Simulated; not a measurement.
**CH3P (phosphethene) at 6 levels**

We compute a comparison of 6 runs (UHF/STO-3G, SVWN5/STO-3G, UPBE/STO-3G, CCSDTQ/STO-3G, UCCSD(T)/STO-3G, FCI/STO-3G) of CH3P (phosphethene). 

The calculation is run with an electronic-structure code.

45 further runs of the same task are left out: 2 that didn't finish, 43 set aside as unsound or not needed.

### 1 The structure to begin with

The species is CH3P (5 atoms), meant as a singlet with charge 0. As SMILES, `C=P`. The P2–C1 distance was set to 2.079 Å, away from the relaxed value.

Bond lengths: C1–P2 2.079 Å, C1–H3 1.078 Å, C1–H4 1.077 Å, P2–H5 1.408 Å. Angles: C1–P2–H5 97.7°, P2–C1–H3 119.7°, P2–C1–H4 124.4°, H3–C1–H4 115.8°.

### 2 A single-point energy at UHF/STO-3G (run 1)

The input, input.yaml:

```yaml
crystal:
  periodic: [false, false, false]
  atoms:
    - {symbol: C, position_ang: [-0.455657, -0.810184, -0.029050]}
    - {symbol: P, position_ang: [0.745240, 0.776720, 0.571430]}
    - {symbol: H, position_ang: [-0.559617, -1.672844, 0.609090]}
    - {symbol: H, position_ang: [-1.001017, -0.844144, -0.956910]}
    - {symbol: H, position_ang: [0.550550, 1.598360, -0.554830]}
basis:
  gaussian:
    orbitals: STO-3G
hamiltonian:
  xc: hf
magnetization:
  spin_polarized: true
  initial_magnetization: 0
total_charge: 0
accuracy: high
```

On the command line:

```sh
$ dft run input.yaml --threads 1 --pin off --max-ram 2610MiB --events-out events.jsonl --progress --plain --runs-dir runs
```

Log:

```text
Warning: RAYON_NUM_THREADS=1 ignored (pool sized by the plan → 1); use --threads N
Functional definition: HF
  name "HF"
  exchange = exact_x
  correlation = 0
282 factors; integrals over basis functions are off by at most 1.3e-8 eV
mean field evaluation 1: about -10227.4031 eV, gradient 6.0e0 eV
mean field evaluation 2: about -10227.4225 eV, gradient 6.0e0 eV
mean field evaluation 4: about -10227.7336 eV, gradient 1.6e0 eV
mean field evaluation 8: about -10227.7612 eV, gradient 6.7e-4 eV
mean field evaluation 16: about -10228.3238 eV, gradient 3.5e0 eV
mean field evaluation 32: about -10227.9045 eV, gradient 2.1e-1 eV
mean field -10230.42282552 eV, -375.9611044081 hartree, gradient 2.7e-8 eV, S^2 1.026049; 4 other end points of the search recorded, 0 dependent functions left out
reference -10230.42282552 eV, -375.9611044081 hartree; 12, 12 occupied and 5, 5 virtual orbitals, 282 factors
Total energy: -10230.42282552 eV, -375.9611044081 hartree
```

It took 0.18 s on 1 thread of Arm Neoverse V1, shared host.

### 3 A single-point energy at SVWN5/STO-3G (run 2)

Changes to input.yaml since step 2:

```diff
@@ -1 +1,4 @@
+basis:
+  gaussian:
+    orbitals: STO-3G
 crystal:
@@ -8,11 +11,4 @@
     - {symbol: H, position_ang: [0.550550, 1.598360, -0.554830]}
-basis:
-  gaussian:
-    orbitals: STO-3G
 hamiltonian:
-  xc: hf
-magnetization:
-  spin_polarized: true
-  initial_magnetization: 0
-total_charge: 0
+  xc: {name: SVWN5}
 accuracy: high
```

On the command line:

```sh
$ dft run input.yaml --threads 1 --pin off --max-ram 2610MiB --events-out events.jsonl --progress --plain --runs-dir runs
```

Log:

```text
Warning: RAYON_NUM_THREADS=1 ignored (pool sized by the plan → 1); use --threads N
Functional definition: SVWN5
  name "SVWN5"
  exchange = slater_x
  correlation = vwn5_c
282 factors; integrals over basis functions are off by at most 1.3e-8 eV
mean field evaluation 1: about -10201.7957 eV, gradient 3.7e1 eV
mean field evaluation 2: about -10175.0678 eV, gradient 7.1e1 eV
mean field evaluation 4: about -10204.0317 eV, gradient 2.9e1 eV
mean field evaluation 8: about -10207.1350 eV, gradient 1.9e0 eV
mean field evaluation 16: about -10207.0730 eV, gradient 2.8e-4 eV
mean field -10207.07300946 eV, -375.1030144949 hartree, gradient 2.3e-8 eV, S^2 0.000000; 0 other end points of the search recorded, 0 dependent functions left out
reference -10207.07301119 eV, -375.1030145587 hartree; 12, 12 occupied and 5, 5 virtual orbitals, 282 factors
Total energy: -10207.07301119 eV, -375.1030145587 hartree
```

It took 0.72 s on 1 thread of Arm Neoverse V1, shared host.

Runs 3 to 5 aren't shown in full; the table further down has their settings and results.

### 4 A single-point energy at FCI/STO-3G (run 6)

The input, in.yaml:

```yaml
crystal:
  periodic: [false, false, false]
  atoms:
    - {symbol: C, position_ang: [-0.455657, -0.810184, -0.029050]}
    - {symbol: P, position_ang: [0.745240, 0.776720, 0.571430]}
    - {symbol: H, position_ang: [-0.559617, -1.672844, 0.609090]}
    - {symbol: H, position_ang: [-1.001017, -0.844144, -0.956910]}
    - {symbol: H, position_ang: [0.550550, 1.598360, -0.554830]}
basis:
  gaussian:
    orbitals: STO-3G
correlation:
  method: fci
  frozen_orbitals: {C: 1, H: 0, P: 5}
accuracy: high
```

On the command line:

```sh
$ dft run in.yaml --threads 1 --pin off --max-ram 2610MiB --events-out events.jsonl --progress --plain --runs-dir runs
```

Log:

```text
Warning: RAYON_NUM_THREADS=1 ignored (pool sized by the plan → 1); use --threads N
[... 4 set-up lines as earlier in the session ...]
282 factors; integrals over basis functions are off by at most 1.3e-8 eV
mean field evaluation 1: about -10227.4031 eV, gradient 8.5e0 eV
mean field evaluation 2: about -10227.4225 eV, gradient 8.5e0 eV
mean field evaluation 4: about -10227.7336 eV, gradient 2.3e0 eV
mean field evaluation 8: about -10227.7612 eV, gradient 4.3e-4 eV
mean field -10227.76089208 eV, -375.8632801586 hartree, gradient 2.6e-8 eV, S^2 0.000000; 0 other end points of the search recorded, 0 dependent functions left out; unrestricted orbitals would lower it
mean field evaluation 16: about -10228.3859 eV, gradient 1.0e1 eV
unrestricted determinant -10230.42282552 eV, -375.9611044081 hartree, S^2 1.0261
6 core orbitals not correlated: weight in the atoms' cores, before any rotation towards them, 1.000 or more for the frozen orbitals, at most 0.000 for the correlated occupied ones
reference -10227.76089208 eV, -375.8632801586 hartree; 6, 6 occupied and 5, 5 virtual orbitals, 282 factors
state -10233.54841380 eV, -376.0759676589 hartree
Total energy: -10233.54841380 eV, -376.0759676589 hartree
```

It took 1.1 s on 1 thread of Arm Neoverse V1, shared host.

### 5 All runs side by side

| run | level | frozen core orbitals | energy (Eh) | wall time |
| --- | --- | --- | --- | --- |
| 1 | UHF/STO-3G | – | -375.961104 | 0.18 s |
| 2 | SVWN5/STO-3G | – | -375.103015 | 0.72 s |
| 3 | UPBE/STO-3G | – | -376.563865 | 2.6 s |
| 4 | CCSDTQ/STO-3G | 6 | -376.075917 | 2.4 s |
| 5 | UCCSD(T)/STO-3G | 6 | -376.070928 | 0.3 s |
| 6 | FCI/STO-3G | 6 | -376.075968 | 1.1 s |

### 6 Results

```
                                          quantity          value
                               run 6: total energy  -376.07597 Eh
run 6: correlation energy (6 core orbitals frozen)     -212.7 mEh
```

What this shows: Against full CI in this basis: UHF +114.9 mEh; CCSDTQ +0.1 mEh; UCCSD(T) +5.0 mEh. Totals of different functionals can't be ranked against each other. In run 4 the log says that unrestricted orbitals would lower the reference, so the values rest on an unstable closed-shell determinant (other closed-shell runs at this shape may share the fault). In runs 1, 2, 3, 4, 5, 6 the basis is minimal, so the values are rough. Spin contamination of the reference: run 1 ⟨S²⟩ = 1.03, run 5 ⟨S²⟩ = 1.03, run 3 ⟨S²⟩ = 0.34. Where it is this large, the reference is a mixture of spin states, and values that rest on it are in doubt. All runs together took 7.3 s, the longest 2.6 s.
